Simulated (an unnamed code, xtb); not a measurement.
## Redistribution: C3H4F2 + C2H4F2O → C3H5F + C2H3F3O

Gas-phase species: C3H4F2 `FC1CC1F`, singlet; C2H4F2O `COC(F)F`, singlet; C3H5F `FC1CC1`, singlet; C2H3F3O `FCOC(F)F`, singlet. The partners trade F for H; both sit on C, so the bond types are kept.

Shapes, held fixed at every level: PBE0-D4/def2-TZVP. Flexible molecules stand in one conformer, not always the lowest. Programs: unnamed code, xtb 6.7.1. Electronic energies: no zero-point or thermal term.

Estimate ΔE of this reaction.

The highest level, CCSD(T)/CBS estimate, gives ΔE = -45.6 kJ/mol; the levels span -49.7 to -42.3. The column of differences is taken from that level and isn't an error. No measured value is set beside it here. The CBS estimate extrapolates MP2 from def2-TZVPP and def2-QZVPP and adds CCSD(T) − MP2 in the triple-zeta set, cores frozen.

```
               level                    kind  ΔE (kJ/mol)  less CCSD(T)/CBS estimate
            GFN0-xTB          semi-empirical        -43.6                       +2.0
       HF/def2-TZVPP            Hartree–Fock        -47.5                       -1.9
r2SCAN-D4/def2-TZVPP                meta-GGA        -44.2                       +1.4
 B3LYP-D4/def2-TZVPP           global hybrid        -42.3                       +3.3
  wB97M-V/def2-TZVPP  range-separated hybrid        -44.0                       +1.6
  wB97X-V/def2-TZVPP  range-separated hybrid        -43.9                       +1.7
      MP2/def2-TZVPP     perturbation theory        -49.7                       -4.1
     CCSD/def2-TZVPP   coupled cluster or CI        -46.6                       -1.0
CCSD(T)/CBS estimate   coupled cluster or CI        -45.6                        0.0
```

The unnamed code was a development build.
